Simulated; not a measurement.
A run for the program: R-wB97X-V/def2-TZVPPD on CH4 (SMILES C) with ghost functions, monomers drawn apart or pushed together. Files ending in .json are basis or fitting sets from the Basis Set Exchange.

Input:
```yaml
crystal:
  periodic: [false, false, false]
  atoms:
    - {symbol: C, position_ang: [0.00926077, 0.21161244, -0.50701010]}
    - {symbol: H, position_ang: [0.16021854, 0.30764219, -1.58107775]}
    - {symbol: H, position_ang: [0.96679550, 0.02278419, -0.02334585]}
    - {symbol: H, position_ang: [-0.42017760, 1.13605061, -0.12175166]}
    - {symbol: H, position_ang: [-0.66928064, -0.61880942, -0.31363252]}
basis:
  gaussian:
    orbitals: def2-TZVPPD.json
    ghost_atoms:
      - {symbol: C, position_ang: [0.12039380, -0.39531077, 4.82882046]}
      - {symbol: C, position_ang: [-0.15084144, -0.22651183, 3.67527205]}
      - {symbol: H, position_ang: [0.36424635, -0.54556770, 5.85213801]}
      - {symbol: H, position_ang: [-0.39048095, -0.07689833, 2.65071230]}
hamiltonian:
  xc: {name: wB97X-V}
scf: {lower_state_search: off}
```

**Question.** Predict the final total energy.

**Answer.** -40.5165 hartree.

**Question.** How many basis functions does it have, and what does it roughly cost on one machine?

**Answer.** 213 functions; roughly 5 core-seconds.
